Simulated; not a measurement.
Worked calculation: Hueckel theory of the pi electrons with the omega technique, for the molecule C=CC(=O)C=O (SMILES; centres numbered as the heavy atoms are written). Computed by a small Python program that keeps every step. Settings: charge = 0, omega = 1.0, damping = 0.7. Command: `OMP_NUM_THREADS=1 python calculate.py 31991 31992 out.jsonl` (the two numbers bound the seeds that draw the settings). One thread of a shared host (Intel(R) Xeon(R) Processor @ 2.60GHz), about 0.01 s of CPU time with the checks.

## The Hueckel matrix

Centres:
```
centre,"z_r, pi electrons of the neutral centre",h
1C,1,0.00000
2C,1,0.00000
3C,1,0.00000
4O,1,1.00000
5C,1,0.00000
6O,1,1.00000
```

Bonds:
```
i,j,k
1,2,1
2,3,1
3,4,1
3,5,1
5,6,1
```

H_rr = alpha + h_r beta, H_rs = k_rs beta for bonded centres.

Hueckel matrix in units of beta (H = alpha + beta A):
```
,1C,2C,3C,4O,5C,6O
1C,0.00000,1.00000,0.00000,0.00000,0.00000,0.00000
2C,1.00000,0.00000,1.00000,0.00000,0.00000,0.00000
3C,0.00000,1.00000,0.00000,1.00000,1.00000,0.00000
4O,0.00000,0.00000,1.00000,1.00000,0.00000,0.00000
5C,0.00000,0.00000,1.00000,0.00000,0.00000,1.00000
6O,0.00000,0.00000,0.00000,0.00000,1.00000,1.00000
```

## Orbitals, round 1

pi electrons, sum of z_r less the charge = 6

Diagonalise; E = alpha + x beta with beta < 0, so the largest x are filled first; degenerate levels share their electrons. P = sum n_i c_ri c_si; each orbital has its largest coefficient positive (the first on a tie).

x values: 2.17963  1.48820  1.00000  0.00000  -0.84617  -1.82166

occupations: 2.00000  2.00000  2.00000  0.00000  0.00000  0.00000

coefficients:
```
,MO1,MO2,MO3,MO4,MO5,MO6
1C,0.15152,-0.16827,0.57735,0.44721,0.58268,0.27546
2C,0.33025,-0.25042,0.57735,0.00000,-0.49305,-0.50179
3C,0.56831,-0.20441,0.00000,-0.44721,-0.16548,0.63864
4O,0.48177,-0.41869,-0.57735,0.44721,0.08963,-0.22633
5C,0.42669,0.36492,0.00000,-0.44721,0.54344,-0.43526
6O,0.36171,0.74748,0.00000,0.44721,-0.29436,0.15426
```

charge and bond-order matrix P:
```
,1C,2C,3C,4O,5C,6O
1C,0.76921,0.85102,0.24101,-0.37977,0.00649,-0.14195
2C,0.85102,1.01022,0.47775,-0.13876,0.09906,-0.13546
3C,0.24101,0.47775,0.72952,0.71876,0.33580,0.10555
4O,-0.37977,-0.13876,0.71876,1.48148,0.10555,-0.27740
5C,0.00649,0.09906,0.33580,0.10555,0.63046,0.85421
6O,-0.14195,-0.13546,0.10555,-0.27740,0.85421,1.37912
```

## Omega technique, round 1

h_r = h_r(0) + omega q_r, omega = 1, with q_r = z_r - P_rr; 0.7 of the old diagonal is kept.

matrix after round 1:
```
,1C,2C,3C,4O,5C,6O
1C,0.06924,1.00000,0.00000,0.00000,0.00000,0.00000
2C,1.00000,-0.00307,1.00000,0.00000,0.00000,0.00000
3C,0.00000,1.00000,0.08114,1.00000,1.00000,0.00000
4O,0.00000,0.00000,1.00000,0.85556,0.00000,0.00000
5C,0.00000,0.00000,1.00000,0.00000,0.11086,1.00000
6O,0.00000,0.00000,0.00000,0.00000,1.00000,0.88627
```

## Orbitals, round 2

As before.

x values: 2.18434  1.42570  0.97232  -0.00639  -0.80121  -1.77477

occupations: 2.00000  2.00000  2.00000  0.00000  0.00000  0.00000

coefficients:
```
,MO1,MO2,MO3,MO4,MO5,MO6
1C,0.16134,-0.22435,-0.58849,0.42292,0.56627,0.27891
2C,0.34125,-0.30433,-0.53145,-0.03198,-0.49291,-0.51430
3C,0.58511,-0.21046,0.07011,-0.42282,-0.17286,0.63228
4O,0.44034,-0.36913,0.60045,0.49054,0.10434,-0.24038
5C,0.44901,0.39049,-0.00652,-0.42155,0.54110,-0.41878
6O,0.34591,0.72389,-0.07573,0.47224,-0.32066,0.15737
```

charge and bond-order matrix P:
```
,1C,2C,3C,4O,5C,6O
1C,0.84537,0.87218,0.20072,-0.39900,-0.02266,-0.12407
2C,0.87218,0.98302,0.45291,-0.11302,0.07570,-0.12403
3C,0.20072,0.45291,0.78313,0.75487,0.36017,0.08947
4O,-0.39900,-0.11302,0.75487,1.38140,0.09932,-0.32073
5C,-0.02266,0.07570,0.36017,0.09932,0.70828,0.87696
6O,-0.12407,-0.12403,0.08947,-0.32073,0.87696,1.29880
```

## Omega technique, round 2

As before.

matrix after round 2:
```
,1C,2C,3C,4O,5C,6O
1C,0.09486,1.00000,0.00000,0.00000,0.00000,0.00000
2C,1.00000,0.00295,1.00000,0.00000,0.00000,0.00000
3C,0.00000,1.00000,0.12186,1.00000,1.00000,0.00000
4O,0.00000,0.00000,1.00000,0.78447,0.00000,0.00000
5C,0.00000,0.00000,1.00000,0.00000,0.16512,1.00000
6O,0.00000,0.00000,0.00000,0.00000,1.00000,0.83074
```

## Convergence

Each round sets h_r = h_r(0) + omega (z_r - P_rr), keeping the share named as damping of the old diagonal; repeat until output and input diagonals agree to 1e-6.

Rounds:
```
round,sum n x,largest |h(out) - h(in)|
1,9.33567,4.81e-01
2,9.16472,2.37e-01
3,9.09725,1.14e-01
4,9.06861,5.47e-02
5,9.05574,2.65e-02
6,9.04976,1.30e-02
7,9.04691,6.47e-03
8,9.04553,3.24e-03
9,9.04486,1.63e-03
10,9.04453,8.42e-04
11,9.04436,4.97e-04
12,9.04428,2.96e-04
13,9.04424,1.79e-04
14,9.04422,1.09e-04
15,9.04421,6.71e-05
16,9.04420,4.18e-05
17,9.04420,2.63e-05
18,9.04420,1.67e-05
19,9.04420,1.07e-05
20,9.04420,6.90e-06
21,9.04420,4.48e-06
22,9.04420,2.92e-06
23,9.04420,1.91e-06
24,9.04420,1.25e-06
25,9.04420,8.26e-07
```

Converged in 25 rounds.

## Energy, charges, bond orders

final x values: 2.20106  1.38073  0.94031  -0.03046  -0.76448  -1.72716

occupations: 2.00000  2.00000  2.00000  0.00000  0.00000  0.00000

final P:
```
,1C,2C,3C,4O,5C,6O
1C,0.89321,0.88569,0.15739,-0.40910,-0.04862,-0.09827
2C,0.88569,0.97667,0.43634,-0.09272,0.05389,-0.11453
3C,0.15739,0.43634,0.84006,0.78101,0.38072,0.06579
4O,-0.40910,-0.09272,0.78101,1.28183,0.08694,-0.35648
5C,-0.04862,0.05389,0.38072,0.08694,0.78572,0.89236
6O,-0.09827,-0.11453,0.06579,-0.35648,0.89236,1.22251
```

E = sum n x; q_r = z_r - P_rr; bond order p = P_rs; free valence = sqrt(3) - sum of p over the bonds of the atom.

pi energy = 6 alpha + this times beta = 9.04420

pi charges: 1C 0.10679, 2C 0.02333, 3C 0.15994, 4O -0.28183, 5C 0.21428, 6O -0.22251

Bond orders and lengths from R = 1.517 - 0.180 p (angstrom, C-C alone):
```
bond,p,R
1-2,0.88569,1.35758
2-3,0.43634,1.43846
3-4,0.78101,-
3-5,0.38072,1.44847
5-6,0.89236,-
```

free valence of the carbons: 1C 0.84636, 2C 0.41002, 3C 0.13398, 5C 0.45897

gap between the highest filled and the next level = 0.97077 |beta|
